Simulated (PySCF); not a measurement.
Several orderings of computed values.

All species are isolated and taken at one optimised geometry (atoms past krypton carry core potentials, spin–orbit coupling is left out); the electronic structure was computed with PySCF and density fitting.

Dipoles, sizes and rotational constants follow the conformer. The torsions of the flexible species, by atom-mapped SMILES:
- `[CH3:1][C:2](=[O:3])/[CH:4]=[CH:5]/[c:6]1[cH:7][cH:8][cH:9][cH:10][cH:11]1`: C1–C2–C4–C5 180°, C4–C5–C6–C7 178°
- `[GeH3:1][O:2][SiH2:3][c:4]1[cH:5][cH:6][cH:7][cH:8][cH:9]1`: Ge1–O2–Si3–C4 -2°, O2–Si3–C4–C5 0°
- `[CH3:1][C:2](=[O:3])[c:4]1[n:5][n:6]([CH3:7])[n:8][c:9]1[Br:10]`: C1–C2–C4–N5 0°
- `[CH2:1]=[CH:2][c:3]1[cH:4][cH:5][p:6][cH:7][cH:8]1`: C1–C2–C3–C4 1°

(1) Rank by HOMO energy, highest first (wB97X-D/def2-SVPD at PBE0-D3(BJ)/def2-SVP geometries).
A. `C1C[CH2][AlH][CH2]1`
B. `c1c(F)cc[s+]c1`
C. `c1(ccccc1)/C=C/C(=O)C`
D. `O=C=NB(Cl)Cl`
E. `[H]B([H])([H])<-n1ccccc1`
F. `C1=CC=C2C=CC=CC2=C1`

(2) Give the two extremes of that set in hartree.

(3) Rank by electronic spatial extent ⟨r²⟩ about the centre of nuclear charge, highest first (wB97X-D/def2-SVPD at PBE0-D3(BJ)/def2-SVP geometries).
A. `O=C=NB(Cl)Cl`
B. `C1C[CH2][AlH][CH2]1`
C. `c1ccc2ccccc2c1`
D. `C(/C=C/c1ccccc1)(=O)C`

(4) Rank by lowest singlet excitation, highest first (TDDFT wB97X-D/def2-SVPD at PBE0-D3(BJ)/def2-SVP geometries).
A. `[H]B([H])([H])<-n1ccccc1`
B. `[CH2]1[AlH][CH2]CC1`
C. `FC1=CC=[S+]C=C1`
D. `[GeH3][O][SiH2]c1ccccc1`
E. `CC(=O)/C=C/c1ccccc1`

(5) By how much do the two ends of that ranking differ?

(6) Rank by HOMO–LUMO gap, highest first (wB97X-D/def2-SVPD at PBE0-D3(BJ)/def2-SVP geometries).
A. `[GeH3][O][SiH2]c1ccccc1`
B. `c1ccc2ccccc2c1`
C. `C1C[CH2][AlH][CH2]1`
D. `CC(=O)/C=C/c1ccccc1`
E. `[H]B([H])([H])<-n1ccccc1`
F. `O=C=NB(Cl)Cl`
G. `Fc1cc[s+]cc1`

(7) Rank by smallest rotational constant, lowest first (PBE0-D3(BJ)/def2-SVP).
A. `O=[Te](=O)(F)F`
B. `CBC#CC`
C. `C(=C\c1ccccc1)/C(C)=O`
D. `CC(=O)c1nn(C)nc1Br`
E. `C=Cc1ccpcc1`
F. `C1C[CH2][AlH][CH2]1`

(8) Rank by vertical ionisation energy, highest first (ΔSCF PBE0/def2-SVPD at PBE0-D3(BJ)/def2-SVP geometries).
A. `CBC#CC`
B. `C=Cc1ccpcc1`
C. `CC(=O)C1=NN(C)N=C1Br`
D. `B[C@@H]1CC1=C`

(9) Give the two extremes of that set in kJ/mol.

Results:

(1) F (-8.01 eV), C (-8.60 eV), A (-8.84 eV), E (-9.13 eV), D (-10.96 eV), B (-15.60 eV).

(2) `Fc1cc[s+]cc1`: -0.573 Eh; `c1ccc2ccccc2c1`: -0.295 Eh.

(3) D (2531 bohr²), C (1291 bohr²), A (1039 bohr²), B (540 bohr²).

(4) D (5.38 eV), C (5.16 eV), A (4.98 eV), B (4.78 eV), E (3.77 eV).

(5) By 1.61 eV, between `[GeH3][O][SiH2]c1ccccc1` and `CC(=O)/C=C/c1ccccc1`.

(6) F (10.65 eV), A (10.12 eV), C (9.56 eV), G (9.31 eV), E (8.83 eV), B (8.41 eV), D (8.13 eV).

(7) C (0.422 GHz), D (0.478 GHz), E (0.909 GHz), B (1.821 GHz), F (2.601 GHz), A (3.067 GHz).

(8) D (9.76 eV), A (9.39 eV), C (9.29 eV), B (8.29 eV).

(9) `C=Cc1ccpcc1`: 799 kJ/mol; `B[C@@H]1CC1=C`: 941 kJ/mol.

The pairwise dispersion term of wB97X-D wasn't added to the energies; at a given geometry it leaves orbitals and properties as they are.

Wall-clock times: PBE0-D3(BJ)/def2-SVP geometry optimisation (6 runs, 5 to 21 atoms), 18 s to 2.5 min each on 1 to 2 threads; TDDFT wB97X-D/def2-SVPD (7 runs, 6 to 21 atoms), 11 s to 9.2 min each on 1 to 2 threads; TDDFT PBE0/def2-SVPD (4 runs, 12 to 16 atoms), 79 s to 11 min each on one thread. They ran on various AMD EPYC, Arm Neoverse and Intel Xeon processors (where recorded). Each time covers all that its run computed. Some hosts were shared, so the times are rough.
